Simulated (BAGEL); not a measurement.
# C2HFN− (SMILES N#C[CH-]F) at B3LYP/6-31G(d) (density fitting with qzvpp-jkfit, spherical functions)

Aim: the energy change on altering one bond length of C2HFN− at B3LYP/6-31G* (density fitting with qzvpp-jkfit, spherical functions), from 2 runs. 

The calculation is run with BAGEL 1.2.2.

2 further runs of the same task are left out: 2 set aside as unsound or not needed.

### 1 The molecule

C2HFN−: 5 atoms, total charge -1, spin state singlet. SMILES: `N#C[CH-]F`. Geometry: relaxed at GFN2-xTB.

Bond lengths: N1–C2 1.174 Å, C2–C3 1.362 Å, C3–F4 1.446 Å, C3–H5 1.095 Å. Angles: N1–C2–C3 167.9°, C2–C3–F4 116.1°, C2–C3–H5 117.5°, F4–C3–H5 107.4°.

### 2 The energy at B3LYP/6-31G(d) (density fitting with qzvpp-jkfit, spherical functions)

Input file job.json:

```json
{ "bagel": [

{
  "title": "molecule",
  "basis": "6-31gs.json",
  "df_basis": "qzvpp-jkfit",
  "angstrom": true,
  "geometry": [
    { "atom": "N", "xyz": [   -0.653610,   -1.093230,    1.547250 ] },
    { "atom": "C", "xyz": [   -0.266930,   -0.468610,    0.631480 ] },
    { "atom": "C", "xyz": [    0.333310,    0.396590,   -0.232200 ] },
    { "atom": "F", "xyz": [   -0.551190,    1.159840,   -1.083500 ] },
    { "atom": "H", "xyz": [    1.138420,    0.005420,   -0.863030 ] }
  ]
},
{ "title": "ks", "xc_func": "b3lyp", "charge": -1 },
{ "title": "print", "file": "orbitals.molden", "orbitals": true }

]}
```

The basis set 6-31G* is read from a file made from the Basis Set Exchange's data (not shown).

Started as:

```console
$ BAGEL_NUM_THREADS=1 BAGEL job.json > job.out
```

The log of the run:

```text
* using 1 threads per process

  ===============================================================
  ===============================================================

  *** Geometry ***

  { "atom" : "N", "xyz" : [     -1.235144,     -2.065905,      2.923879 ] },
  { "atom" : "C", "xyz" : [     -0.504425,     -0.885545,      1.193324 ] },
  { "atom" : "C", "xyz" : [      0.629865,      0.749446,     -0.438794 ] },
  { "atom" : "F", "xyz" : [     -1.041598,      2.191780,     -2.047518 ] },
  { "atom" : "H", "xyz" : [      2.151302,      0.010242,     -1.630890 ] },

  Number of auxiliary basis functions:      322

  Since a DF basis is specified, we compute 2- and 3-index integrals:
    o Being stored without compression. Storage requirement is 0.009 GB

  Number of basis functions:       58
  Number of electrons      :       29

    * METHOD: MOLECULE                             0.09

  *** Kohn-Sham DFT ***

    * Removing 7368 points whose weight is below 1.00e-10
    * Grid points: 67162

  === Nuclear Repulsion ===
    90.9971738764

       - DIIS with orbital gradients will be used.

  === KS iteration (b3lyp / 6-31gs.json) ===
      0       -208.52169843          0.18072612           0.13
      1       -173.75105159          0.24093298           0.11
      2       -179.94923765          0.23404314           0.10
      3       -222.30963589          0.14783288           0.10
      4       -229.44163031          0.08797092           0.10
      5       -230.94573403          0.03935789           0.10
      6       -231.22422093          0.02224995           0.10
      7       -231.30813989          0.01183823           0.10
      8       -231.33392431          0.00376667           0.10
      9       -231.33727395          0.00135206           0.10
     10       -231.33777740          0.00017576           0.10
     11       -231.33778246          0.00006357           0.10
     12       -231.33778313          0.00004326           0.10
     13       -231.33778347          0.00001789           0.10
     14       -231.33778350          0.00001229           0.10
     15       -231.33778353          0.00000224           0.10
     16       -231.33778353          0.00000098           0.10
     17       -231.33778353          0.00000017           0.10
     18       -231.33778353          0.00000007           0.10
     19       -231.33778353          0.00000005           0.10
     20       -231.33778353          0.00000002           0.10
     21       -231.33778353          0.00000001           0.10
     22       -231.33778353          0.00000001           0.10
     23       -231.33778353          0.00000000           0.10
    * SCF iteration converged.

    * Permanent dipole moment:
           (   -0.174157,    -0.334128,     0.979210) a.u.

    * METHOD: KS                                   2.67

    * METHOD: PRINT                                0.01

  ===============================================================
```

It took 2.9 s on 1 thread of Arm Neoverse V1, shared host; peak memory 0.21 GiB.

### 3 The distorted shape at the same level

Input file calc.json:

```json
{ "bagel" : [

{
  "title" : "molecule",
  "basis" : "6-31gs.json",
  "df_basis" : "qzvpp-jkfit",
  "angstrom" : true,
  "geometry" : [
    { "atom" : "N", "xyz" : [      -0.769608,      -1.280607,       1.821968 ] },
    { "atom" : "C", "xyz" : [      -0.266930,      -0.468610,       0.631480 ] },
    { "atom" : "C", "xyz" : [       0.333310,       0.396590,      -0.232200 ] },
    { "atom" : "F", "xyz" : [      -0.551190,       1.159840,      -1.083500 ] },
    { "atom" : "H", "xyz" : [       1.138420,       0.005420,      -0.863030 ] }
  ]
},

{
  "title" : "ks",
  "xc_func" : "b3lyp",
  "charge" : -1
},

{
  "title" : "print",
  "file" : "orbitals.molden",
  "orbitals" : true
}

]}
```

The basis set 6-31G* is read from a file made from the Basis Set Exchange's data (not shown).

Started as:

```console
$ BAGEL_NUM_THREADS=1 BAGEL calc.json > calc.out
```

The log of the run:

```text
* using 1 threads per process

  ===============================================================
  ===============================================================

  *** Geometry ***

  { "atom" : "N", "xyz" : [     -1.454348,     -2.419997,      3.443021 ] },
  { "atom" : "C", "xyz" : [     -0.504425,     -0.885545,      1.193324 ] },
  { "atom" : "C", "xyz" : [      0.629865,      0.749446,     -0.438794 ] },
  { "atom" : "F", "xyz" : [     -1.041598,      2.191780,     -2.047518 ] },
  { "atom" : "H", "xyz" : [      2.151302,      0.010242,     -1.630890 ] },

  Number of auxiliary basis functions:      322

  Since a DF basis is specified, we compute 2- and 3-index integrals:
    o Being stored without compression. Storage requirement is 0.009 GB

  Number of basis functions:       58
  Number of electrons      :       29

    * METHOD: MOLECULE                             0.08

  *** Kohn-Sham DFT ***

    * Removing 6988 points whose weight is below 1.00e-10
    * Grid points: 67542

  === Nuclear Repulsion ===
    84.5941020085

       - DIIS with orbital gradients will be used.

  === KS iteration (b3lyp / 6-31gs.json) ===
      0       -206.62197588          0.17469997           0.14
      1       -157.28513294          0.25629070           0.11
      2       -181.70735850          0.20842292           0.10
      3       -208.73732053          0.22057162           0.10
      4       -229.85891267          0.07381872           0.10
      5       -230.13435519          0.06987371           0.10
      6       -231.06969137          0.02638739           0.10
      7       -231.22405650          0.00699670           0.10
      8       -231.23288247          0.00268382           0.10
      9       -231.23469328          0.00081002           0.10
     10       -231.23487076          0.00011698           0.10
     11       -231.23487481          0.00003199           0.10
     12       -231.23487518          0.00002319           0.10
     13       -231.23487527          0.00001330           0.10
     14       -231.23487532          0.00000373           0.10
     15       -231.23487532          0.00000244           0.10
     16       -231.23487532          0.00000048           0.10
     17       -231.23487532          0.00000020           0.10
     18       -231.23487532          0.00000006           0.10
     19       -231.23487532          0.00000007           0.10
     20       -231.23487532          0.00000005           0.10
     21       -231.23487532          0.00000001           0.10
     22       -231.23487532          0.00000001           0.10
    * SCF iteration converged.

    * Permanent dipole moment:
           (   -0.438928,    -0.708557,     1.334641) a.u.

    * METHOD: KS                                   2.59

    * METHOD: PRINT                                0.01

  ===============================================================
```

It took 2.8 s on 1 thread of Arm Neoverse V1, shared host; peak memory 0.21 GiB.

### 4 Results

Level: B3LYP/6-31G* (density fitting with qzvpp-jkfit, spherical functions).

```
                                                              quantity          value
                                             first shape: total energy  -231.33778 Eh
                                              first shape: HOMO energy        1.63 eV
                                              first shape: LUMO energy        6.52 eV
    first shape: HOMO–LUMO gap (to an unbound level, set by the basis)        4.90 eV
                                         distorted shape: total energy  -231.23488 Eh
                                          distorted shape: HOMO energy        1.11 eV
                                          distorted shape: LUMO energy        4.61 eV
distorted shape: HOMO–LUMO gap (to an unbound level, set by the basis)        3.50 eV
     energy change with the N1–C2 bond stretched from 1.174 to 1.526 Å       2.800 eV
```

With the N1–C2 bond stretched from 1.174 to 1.526 Å the energy rises by 2.80 eV (65 kcal/mol). The first shape isn't relaxed at this level, so the change isn't measured from a minimum. The HOMO (first shape) lies at positive energy, 1.63 eV; only total energies tell whether the electron is bound. The HOMO (distorted shape) lies at positive energy, 1.11 eV; only total energies tell whether the electron is bound.
